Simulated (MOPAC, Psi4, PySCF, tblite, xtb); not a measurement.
Dimer CH4 ··· Br2 (SMILES C and BrBr) at R = 4.20 Å between the centres of mass, closest contact 3.24 Å (a random orientation, not optimised). Geometry in Å and degrees:

```
C
H 1 1.0891
H 1 1.0891 2 109.47
H 1 1.0891 2 109.47 3 120.00
H 1 1.0891 2 109.47 4 120.00
Br 2 3.2380 1 125.26 3 135.55
Br 6 2.3158 2 91.47 1 -99.12
```

- GFN2-xTB (tblite)
- SAPT0/jun-cc-pVDZ, frozen core (Psi4)
- PBE/def2-TZVP, counterpoise-corrected (Psi4)
- PBE-D3(BJ)/def2-TZVP, counterpoise-corrected (Psi4)
- M06-2X/def2-TZVP, counterpoise-corrected (Psi4)
- HF/aug-cc-pVDZ, counterpoise-corrected (Psi4)
- MP2/aug-cc-pVDZ = Psi4 with DF-MP2/aug-cc-pVDZ, frozen core, counterpoise-corrected
- SCS-MP2/aug-cc-pVDZ = DF-SCS-MP2/aug-cc-pVDZ, frozen core, counterpoise-corrected in Psi4
- PM7, restricted, heats of formation (MOPAC)
- PM3, restricted, heats of formation (MOPAC)
- GFN1-xTB (xtb)
- RKS-B3LYP/6-31G* = restricted B3LYP/6-31G*, spherical d, no counterpoise correction (PySCF 2.14.0)
- RKS-BP86/6-31G* = restricted BP86/6-31G*, spherical d, no counterpoise correction (PySCF)
- RHF/6-31G* = PySCF 2.14.0 with restricted Hartree-Fock/6-31G*, spherical d, no counterpoise correction
- RHF/STO-3G = restricted Hartree-Fock/STO-3G, no counterpoise correction run with PySCF

What interaction energy does each level give?


| method | E_int / kJ/mol |
|---|---|
| PM7 | -3.27 |
| PBE-D3(BJ)/def2-TZVP | -3.07 |
| GFN2-xTB | -2.72 |
| GFN1-xTB | -2.18 |
| MP2/aug-cc-pVDZ | -1.57 |
| M06-2X/def2-TZVP | -1.06 |
| SCS-MP2/aug-cc-pVDZ | -0.53 |
| SAPT0/jun-cc-pVDZ | -0.20 |
| PBE/def2-TZVP | -0.06 |
| PM3 | 0.38 |
| RHF/STO-3G | 0.61 |
| RKS-B3LYP/6-31G* | 1.55 |
| RHF/6-31G* | 2.48 |
| HF/aug-cc-pVDZ | 2.84 |
| RKS-BP86/6-31G* | 2.84 |
